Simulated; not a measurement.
The input, for the program:

```yaml
crystal:
  periodic: [false, false, false]
  atoms:
    - {symbol: S, position_ang: [0.000000, -0.405199, 1.593105]}
    - {symbol: P, position_ang: [0.000000, 0.838949, 0.000000]}
    - {symbol: S, position_ang: [0.000000, -0.405199, -1.593105]}
basis:
  gaussian: {orbitals: "6-31G*"}
magnetization: {spin_polarized: true, initial_magnetization: 3}
hamiltonian: {pseudopotentials: {relativity: none}}
correlation: {method: ccsd_t, electrons: valence}
scf: {omitted_lower_state_checks: [cluster_reference]}
```

```sh
$ dft run in.yaml --threads 1 --pin off --events-out ev --progress --plain --max-ram 2393MiB
```

Task: Roughly how long does this take on 1 thread of Arm Neoverse V1, shared host, and how much host memory?

Result: 4.9 s wall and 0.14 GiB.

```
these checks for a lower state are left out or cut short: cluster_reference
501 factors; integrals over basis functions are off by at most 8.5e-4 eV
mean field evaluation 1: about -30902.3661 eV, gradient 1.0e1 eV
mean field evaluation 2: about -30902.4499 eV, gradient 1.0e1 eV
mean field evaluation 4: about -30903.8226 eV, gradient 2.6e0 eV
mean field evaluation 8: about -30904.1879 eV, gradient 4.7e-1 eV
mean field evaluation 16: about -30904.0832 eV, gradient 8.1e-1 eV
mean field evaluation 32: about -30904.0831 eV, gradient 5.8e-1 eV
mean field evaluation 64: about -30903.7450 eV, gradient 1.1e-1 eV
mean field evaluation 96: about -30904.1863 eV, gradient 3.6e-1 eV
mean field -30904.19993438 eV, -1135.7083999694 hartree, gradient 9.6e-6 eV, S^2 3.783262; 10 other end points of the search recorded, 0 dependent functions left out
15 core orbitals not correlated: weight in the atoms' cores, before any rotation towards them, 1.000 or more for the frozen orbitals, at most 0.000 for the correlated occupied ones
reference -30904.19993438 eV, -1135.7083999694 hartree; 10, 7 occupied and 32, 35 virtual orbitals, 501 factors
second order -7.83839802 eV of doubles, -0.00000000 eV of singles
cycle   1  -8.61594575 eV  change   -7.8e-1 eV  update   9.9e-2
cycle   2  -8.97748846 eV  change   -3.6e-1 eV  update   4.0e-2
cycle   3  -9.06562862 eV  change   -8.8e-2 eV  update   2.9e-2
cycle   4  -9.07961054 eV  change   -1.4e-2 eV  update   1.8e-2
cycle   5  -9.08530127 eV  change   -5.7e-3 eV  update   7.6e-3
cycle   6  -9.08881154 eV  change   -3.5e-3 eV  update   3.2e-3
cycle   7  -9.08976770 eV  change   -9.6e-4 eV  update   1.5e-3
cycle   8  -9.09005844 eV  change   -2.9e-4 eV  update   6.5e-4
cycle   9  -9.08991408 eV  change    1.4e-4 eV  update   2.7e-4
cycle  10  -9.08993064 eV  change   -1.7e-5 eV  update   1.3e-4
cycle  11  -9.08995046 eV  change   -2.0e-5 eV  update   6.4e-5
cycle  12  -9.08991957 eV  change    3.1e-5 eV  update   2.6e-5
cycle  13  -9.08990893 eV  change    1.1e-5 eV  update   9.0e-6
perturbative correction -0.36146538 eV, -0.0132836075 hartree
Total energy: -30913.65130868 eV, -1136.0557315686 hartree
Checks for a lower state left out: cluster_reference
```
